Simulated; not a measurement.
The same path of FH + H6Si2 (10 atoms, charge 0, multiplicity 1) was run twice with different band settings. Lost on the way: Si1–H2, F9–H10. Made: Si1–F9, H2–H10.

The calculation used RKS PBE0-D4/6-31G*.

Relaxed end points:

```xyz
10
Properties=species:S:1:pos:R:3
Si -0.101 0.287 -0.116
H -0.152 0.431 1.371
H 1.321 0.363 -0.545
H -0.827 1.458 -0.688
Si -1.101 -1.725 -0.781
H -1.726 -2.405 0.391
H -2.185 -1.467 -1.774
H -0.113 -2.650 -1.397
F 1.173 -2.151 1.253
H 0.614 -1.934 1.968
```

```xyz
10
Properties=species:S:1:pos:R:3
Si 0.260 0.146 -0.566
H -0.027 -2.047 2.982
H 1.186 0.308 -1.722
H -0.553 1.388 -0.429
Si -1.128 -1.704 -0.902
H -2.102 -1.873 0.211
H -1.885 -1.468 -2.167
H -0.336 -2.957 -1.052
F 1.153 -0.027 0.775
H 0.333 -1.559 2.552
```

Common settings: spring 5.0 eV/Å²; optimiser quadratic models (default); start path through a guess of the saddle point; force threshold 0.05 eV/Å; iteration limit 60; end points relaxed.

| run | movable images | climbing image |
| --- | --- | --- |
| 1 | 7 | yes |
| 2 | 8 | no |

(1) What does each run give, and how far can it be trusted?

## Answers

(1) Run 1: converged after 25 iterations, highest image 1.412 eV above the first end. Neighbouring images differ by up to 1.8 eV, so the band resolves the path poorly. A vibrational analysis at the climbing image gives one clearly imaginary mode, 1187i cm⁻¹: a first-order saddle point.
Run 2: converged after 22 iterations, highest image 0.695 eV above the first end. Neighbouring images differ by up to 1.3 eV, so the band resolves the path poorly. No image climbed, so the highest image needn't sit at the top of the path.
The orbitals stay closed-shell, which can raise the energy where a bond breaks towards radicals; this wasn't checked here.

Wall-clock times: PBE0-D4/6-31G* relaxation (2 runs, 10 atoms), 37 to 90 s each; PBE0-D4/6-31G* vibrational analysis, 2.1 min; PBE0-D4/6-31G* path search (2 runs, 10 atoms), 8 to 8.6 min each. They ran on one thread of Arm Neoverse V1. Launch command: `dft run input.yaml --threads 1 --pin off --max-ram 2048MiB --backend cpu --events-out ev --progress --plain --runs-dir out`. The times give a sense of scale, and aren't a controlled comparison. The hosts were shared, and the program was a development build.
